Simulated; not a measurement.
C4H6F2 can be A, `C/C(F)=C(/C)F`, or B, `F[C@@H]1CC[C@H]1F`.

Calculated with an electronic-structure code (gas phase, PBE0-D4/def2-TZVP geometries, no zero-point term in ΔE). CCSD(T)/CBS is the MP2 limit (def2-TZVPP, def2-QZVPP) plus CCSD(T) − MP2 in def2-TZVPP, frozen cores. Functionals use def2-TZVPP. B3LYP here is the variant with VWN-RPA as its local correlation; programs differ in this.

A:

```xyz
12

C    -1.859   -0.485   -0.379
C    -0.564    0.216   -0.275
F    -0.565    1.451   -0.821
C     0.564   -0.216    0.275
C     1.859    0.485    0.379
F     0.565   -1.451    0.821
H    -2.149   -0.598   -1.427
H    -2.644    0.088    0.123
H    -1.794   -1.471    0.078
H     2.644   -0.087   -0.124
H     2.149    0.598    1.427
H     1.794    1.471   -0.078
```

B:

```xyz
12

F     0.5281    2.1214   -0.5577
C     0.4026    0.9495    0.1399
C     0.9155   -0.3350   -0.5150
C    -0.2869   -1.0563    0.1328
C    -0.9718    0.3103    0.2061
F    -1.7495    0.5817    1.3003
H     0.8121    1.0959    1.1440
H     0.8137   -0.2746   -1.5997
H     1.9198   -0.6677   -0.2605
H    -0.7849   -1.8436   -0.4294
H    -0.0497   -1.4160    1.1352
H    -1.5490    0.5345   -0.6960
```

Task: Which isomer does CCSD(T)/CBS put lower? Give the gap. (An estimate is asked.)

Result: The calculation gave: A, by 3.5 kcal/mol.

Task: Give E(B) − E(A) in kcal/mol with ωB97M-V, HF/def2-TZVPP, B3LYP, LDA (SPW92), CCSD(T)/def2-TZVPP, PBE0-D4, BLYP-D4. (Best estimate.)

Result: the program gave: ωB97M-V 3.4, HF/def2-TZVPP 4.8, B3LYP 8.3, LDA (SPW92) 3.3, CCSD(T)/def2-TZVPP 3.3, PBE0-D4 2.6, BLYP-D4 10.3. None reverses the order clearly.

Task: Does the order hold for the free energy at 298.15 K (harmonic terms from PBE0-D4)? (Estimate.)

Result: Computed: Yes: G(B) − G(A) = +6.4 kcal/mol.

Largest T1 diagnostic: 0.011.

Leaving LDA and LC-ωPBE aside and taking each functional with its dispersion term where it has one, the values, not all of them listed here, spread over 9.7 kcal/mol, from PBE-QIDH to BLYP-D4. LDA lies −2.3 kcal/mol from PBE without D4. From r2SCAN to r2SCAN0 (25 % exact exchange), in def2-TZVPP and without D4, E(B) − E(A) moves by −2.5 kcal/mol.

Wall times of runs on species here (12 atoms): BLYP-D4/def2-TZVPP single point (2 runs), 0.85 to 2.1 s each; LC-wPBE/def2-TZVPP single point, 2.7 s; B97M-V/def2-TZVPP single point (2 runs), 2.8 to 10 s each; PBE0-D4/def2-TZVP relaxation (2 runs), 7.5 to 24 s each; MP2/def2-QZVPP single point (2 runs), 9.5 to 30 s each; CCSD(T)/def2-TZVPP single point (2 runs), 78 s to 5.6 min each. They ran on 4 threads of AMD EPYC 9R45 or Arm Neoverse V1. The hosts were shared with other jobs. The program was a development build.
